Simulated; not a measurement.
Cubic perovskite CsSnBr3

Calculation: r²SCAN-D4 (plane waves, PAW).

Settings: plane-wave cutoff 560 eV, 6×6×6 k mesh, Fermi–Dirac smearing 0.01 eV, scalar-relativistic PAW data made under PBE.

Cell (relaxed at this level):

```yaml
crystal:
  lattice:
    - [5.79875, 0.00000, 0.00000]
    - [0.00000, 5.79875, 0.00000]
    - [0.00000, 0.00000, 5.79875]
  atoms:
    - { symbol: Cs, position: [0.00000, 0.00000, 0.00000] }
    - { symbol: Sn, position: [0.50000, 0.50000, 0.50000] }
    - { symbol: Br, position: [0.50000, 0.00000, 0.50000] }
    - { symbol: Br, position: [0.00000, 0.50000, 0.50000] }
    - { symbol: Br, position: [0.50000, 0.50000, 0.00000] }
```

| Property | Value |
|---|---|
| band gap | 0.55 eV |
| Γ–Γ gap | 5.81 eV |

Note: the relaxation could not lower the start's symmetry, so the cell can be a saddle point above a distorted one.

Spin–orbit coupling is not included.
